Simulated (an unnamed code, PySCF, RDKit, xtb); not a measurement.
# C2H2Li−: a search for the lowest isomer, part 2 of 2

Given the formula C2H2Li− (charge -1) and nothing else, which arrangement of the atoms is the most stable in the gas at 298.15 K, and what are its properties?

xtb, the unnamed code and PySCF; isolated molecules. The steps go on from the part before.

### Step 13. Electronic excitations (TD-CAM-B3LYP/def2-SVPD)

An in-house driver calls PySCF's response routines at TD-CAM-B3LYP/def2-SVPD; it has no typed input.

Output:

```text
coarse grid: 4488 points
cycle   1  E = -84.6720186010  dE = -1.181e-01  |g| = 4.508e-01  |ddm| = 4.059e+00
cycle   2  E = -84.6701057691  dE =  1.913e-03  |g| = 5.165e-01  |ddm| = 1.530e+00
cycle   3  E = -84.7461711076  dE = -7.607e-02  |g| = 1.086e-01  |ddm| = 6.960e-01
cycle   4  E = -84.7491688627  dE = -2.998e-03  |g| = 2.611e-02  |ddm| = 1.951e-01
cycle   5  E = -84.7493719047  dE = -2.030e-04  |g| = 2.700e-03  |ddm| = 9.500e-02
cycle   6  E = -84.7493782099  dE = -6.305e-06  |g| = 5.280e-04  |ddm| = 3.705e-02
final grid: 44008 points
cycle   7  E = -84.7619778357  dE = -2.846e-05  |g| = 1.895e-03  |ddm| = 8.785e-02
cycle   8  E = -84.7619783598  dE = -5.241e-07  |g| = 1.555e-03  |ddm| = 7.030e-03
cycle   9  E = -84.7619789858  dE = -6.260e-07  |g| = 5.331e-04  |ddm| = 2.469e-03
cycle  10  E = -84.7619790500  dE = -6.423e-08  |g| = 2.483e-04  |ddm| = 7.998e-04
cycle  11  E = -84.7619790660  dE = -1.594e-08  |g| = 1.864e-05  |ddm| = 5.804e-04
cycle  12  E = -84.7619790662  dE = -1.946e-10  |g| = 3.368e-06  |ddm| = 1.669e-04
converged SCF energy = -84.7619790662

Static polarisability (au): isotropic 60.831, principal 55.040 55.040 72.413

Singlet excitations
state   eV       nm        f      main configurations
  1   4.3185    287.1   0.15604   H->L+1 0.98
  2   4.3185    287.1   0.15604   H->L+2 0.98
  3   4.5461    272.7   0.00047   H->L 0.99
  4   5.0419    245.9   0.18180   H->L+3 0.88, H->L+4 0.09
  5   5.4958    225.6   0.07111   H-1->L 0.80, H-1->L+3 0.17
  6   5.4958    225.6   0.07111   H-2->L 0.80, H-2->L+3 0.17
  7   5.6214    220.6   0.00000   H-1->L+1 0.29, H-2->L+2 0.29, H-1->L+5 0.15
  8   5.7144    217.0   0.00000   H-1->L+2 0.34, H-2->L+1 0.34, H-1->L+6 0.09

Triplet excitations (Tamm-Dancoff, eV): 3.7758 4.0586 4.0586
```

The roots found:

```
excited state  energy (eV)  strength
            1        4.319    0.1560
            2        4.319    0.1560
            3        4.546    0.0005
            4        5.042    0.1818
            5        5.496    0.0711
            6        5.496    0.0711
            7        5.621    0.0000
            8        5.714    0.0000
```

### Step 14. NMR shieldings (GIAO PBE0/pcSseg-1)

An in-house driver calls PySCF's response routines at GIAO PBE0/pcSseg-1; it has no typed input.

Output:

```text
coarse grid: 4488 points
cycle   1  E = -84.6421975722  dE = -4.838e-02  |g| = 5.007e-01  |ddm| = 1.813e+00
cycle   2  E = -84.5794355320  dE =  6.276e-02  |g| = 6.969e-01  |ddm| = 1.286e+00
cycle   3  E = -84.7211017741  dE = -1.417e-01  |g| = 2.034e-01  |ddm| = 8.209e-01
cycle   4  E = -84.7321129457  dE = -1.101e-02  |g| = 2.707e-02  |ddm| = 1.645e-01
cycle   5  E = -84.7323185241  dE = -2.056e-04  |g| = 4.896e-03  |ddm| = 4.206e-02
cycle   6  E = -84.7323326091  dE = -1.409e-05  |g| = 5.576e-04  |ddm| = 1.065e-02
cycle   7  E = -84.7323327030  dE = -9.388e-08  |g| = 8.255e-05  |ddm| = 8.516e-04
final grid: 44008 points
cycle   8  E = -84.7410316722  dE = -3.371e-05  |g| = 4.238e-03  |ddm| = 3.222e-02
cycle   9  E = -84.7410295059  dE =  2.166e-06  |g| = 5.131e-03  |ddm| = 8.126e-03
cycle  10  E = -84.7410362302  dE = -6.724e-06  |g| = 1.782e-03  |ddm| = 5.030e-03
cycle  11  E = -84.7410370286  dE = -7.984e-07  |g| = 3.476e-04  |ddm| = 1.471e-03
cycle  12  E = -84.7410370593  dE = -3.063e-08  |g| = 1.741e-05  |ddm| = 3.297e-04
cycle  13  E = -84.7410370593  dE = -6.841e-11  |g| = 1.804e-06  |ddm| = 2.264e-05
converged SCF energy = -84.7410370593

GIAO shielding tensors (ppm)
atom      isotropic    diamagn.    paramagn.     s11        s22        s33       span
  0 C       50.315     254.261    -203.946    -64.559    -64.559    280.063    344.622
  1 C      100.709     265.751    -165.041      9.953      9.953    282.221    272.268
  2 Li      88.688     102.070     -13.382     78.896     78.896    108.273     29.377
  3 H       31.158      33.844      -2.686     25.367     25.367     42.740     17.373
  4 H       26.753      26.807      -0.055     25.609     25.609     29.040      3.431
```

Isotropic shieldings (absolute, not shifts):

```
atoms  shielding (ppm)
   C1             50.3
   C2            100.7
  Li3             88.7
   H4            31.16
   H5            26.75
```

### Step 15. One electron fewer at the same geometry (PBE0/def2-TZVPD)

The input, input.yaml:

```yaml
crystal:
  periodic: [false, false, false]
  atoms:
    - {symbol: C, position_ang: [0.000000, 0.000000, -0.448180]}
    - {symbol: C, position_ang: [0.000000, 0.000000, -1.675844]}
    - {symbol: Li, position_ang: [0.000000, 0.000000, 1.573508]}
    - {symbol: H, position_ang: [0.000000, 0.000000, -2.743820]}
    - {symbol: H, position_ang: [0.000000, 0.000000, 3.294336]}
basis:
  gaussian:
    orbitals: def2-TZVPD
magnetization:
  spin_polarized: true
  initial_magnetization: 1
hamiltonian:
  xc: pbe0
```

Run with:

```console
$ dft run input.yaml --threads 2 --pin off --max-ram 4350MiB --events-out events.jsonl --progress --plain --runs-dir runs
```

Output:

```text
Warning: RAYON_NUM_THREADS=2 ignored (pool sized by the plan → 2); use --threads N
[... 2 set-up lines as earlier in the session ...]
  parameter a = 0.25
  parameter kappa = 0.804
  parameter beta = 0.06672455060314922
  exchange = (1 - a)*pbe_x(kappa = kappa, mu = beta*pi^2/3) + a*exact_x
  correlation = pbe_c(beta = beta)
615 factors; their error is unknown
mean field evaluation 1: about -2297.1104 eV, gradient 3.4e1 eV
mean field evaluation 2: about -2264.8911 eV, gradient 7.0e1 eV
mean field evaluation 4: about -2302.6505 eV, gradient 1.5e1 eV
mean field evaluation 8: about -2303.7299 eV, gradient 2.0e-2 eV
mean field evaluation 16: about -2303.7336 eV, gradient 4.7e-5 eV
mean field -2303.73356338 eV, -84.6606469274 hartree, gradient 4.7e-5 eV, S^2 0.750065; 0 other end points of the search recorded, 0 dependent functions left out
reference -2303.73362017 eV, -84.6606490146 hartree; 9, 8 occupied and 100, 101 virtual orbitals, 615 factors
Total energy: -2303.73362017 eV, -84.6606490146 hartree
```

Run time: 5.7 s. Hardware: 2 threads of Intel Xeon at 2.50GHz (Skylake/Cascade Lake), shared host.

Difference from the parent: 3.34 eV.

### Step 16. The triplet at the same geometry (PBE0/def2-TZVPD)

The input, input.yaml:

```yaml
crystal:
  periodic: [false, false, false]
  atoms:
    - symbol: C
      position_ang: [0.000000, 0.000000, -0.448180]
    - symbol: C
      position_ang: [0.000000, 0.000000, -1.675844]
    - symbol: Li
      position_ang: [0.000000, 0.000000, 1.573508]
    - symbol: H
      position_ang: [0.000000, 0.000000, -2.743820]
    - symbol: H
      position_ang: [0.000000, 0.000000, 3.294336]
basis:
  gaussian:
    orbitals: def2-TZVPD
magnetization:
  spin_polarized: true
  initial_magnetization: 2
hamiltonian:
  xc: {name: PBE0}
total_charge: -1
```

Run with:

```console
$ dft run input.yaml --threads 2 --pin off --max-ram 4350MiB --events-out events.jsonl --progress --plain --runs-dir runs
```

Output, shortened:

```text
Warning: RAYON_NUM_THREADS=2 ignored (pool sized by the plan → 2); use --threads N
[... 2 set-up lines as earlier in the session ...]
[...]
615 factors; their error is unknown
[...]
a density is far from that of the atoms, so the factors are made again for it
851 factors; integrals over basis functions are off by at most 8.8e-4 eV
mean field -2303.29624367 eV, -84.6445757248 hartree, gradient 8.7e-6 eV, S^2 2.000054; 0 other end points of the search recorded, 0 dependent functions left out
reference -2303.29628009 eV, -84.6445770631 hartree; 10, 8 occupied and 99, 101 virtual orbitals, 851 factors
Total energy: -2303.29628009 eV, -84.6445770631 hartree
```

It took 58 s on 2 threads of Intel Xeon at 2.50GHz (Skylake/Cascade Lake), shared host.

It lies 3.78 eV above the singlet.

### Step 17. Stability of the closed-shell solution (PBE0/def2-SVP)

The input, input.xyz:

```xyz
5

C      0.000000     0.000000    -0.448180
C      0.000000     0.000000    -1.675844
Li     0.000000     0.000000     1.573508
H      0.000000     0.000000    -2.743820
H      0.000000     0.000000     3.294336
```

The input, calc.py:

```python
from pyscf import gto, dft

system = gto.M(
    atom='input.xyz',
    basis='def2-svp',
    verbose=3,
    max_memory=3100,
    charge=-1,
)

mf = dft.RKS(system)
mf.xc = 'pbe0'
mf = mf.density_fit(auxbasis='def2-universal-jkfit')
mf.max_cycle = 100
mf.grids.level = 3
mf.kernel()
if not mf.converged:
    mf = mf.newton().run(mf.mo_coeff, mf.mo_occ)

etot = mf.e_tot
print('E = %.10f Eh' % etot)
mo_i, mo_e, stable_i, stable_e = mf.stability(internal=True, external=True, return_status=True)
print('stable: internal', stable_i, 'external', stable_e)
```

Run with:

```console
$ OMP_NUM_THREADS=2 python calc.py
```

Output:

```text
converged SCF energy = -84.683184386016
E = -84.6831843860 Eh
<class 'pyscf.df.df_jk.DFRKS'> wavefunction is stable in the internal stability analysis
<class 'pyscf.df.df_jk.DFRKS'> wavefunction is stable in the real -> complex stability analysis
<class 'pyscf.df.df_jk.DFRKS'> wavefunction is stable in the RHF/RKS -> UHF/UKS stability analysis
stable: internal True external True
```

### Step 18. Summary of results

This closing draws on all 2 parts.

| quantity | value |
| --- | --- |
| lowest structure found | [LiH][C][CH] ‡, singlet, C∞v |
| funnel | 20 starts, 8 minima at GFN2-xTB, 6 screening runs, 3 relaxed, 1 ranked |
| harmonic wavenumbers, lowest and highest (PBE0-D4/def2-TZVPD) | 139 and 3423 cm⁻¹ |
| rotational constants, same geometry | 0.2559 cm⁻¹ |
| HOMO energy (PBE0/def2-TZVPD) | -1.08 eV |
| LUMO energy (PBE0/def2-TZVPD) | 3.55 eV |
| HOMO–LUMO gap (to an unbound level, set by the basis) (PBE0/def2-TZVPD) | 4.63 eV |
| lowest excitation (TD-CAM-B3LYP/def2-SVPD) | 4.32 eV (f = 0.156) |
| lowest triplet excitation, same level, Tamm-Dancoff | 3.78 eV |
| vertical detachment energy | 3.34 eV |
| vertical triplet less singlet | +3.78 eV |

What this shows: The lowest structure found is `[LiH][C][CH]` ‡. Only this structure reached the final ranking, so no rival was compared at the last level. One minimum inside the window was never screened. In an anion, excitations above the detachment energy lie in the continuum and hang on the basis, so they needn't be bound states. The search is not exhaustive (a finite list of starts, one conformer a finalist), so a lower isomer can't be ruled out.

‡ marks the bonded skeleton alone, with all bonds drawn single: no Lewis structure was assigned that passes a check against the bond lengths.
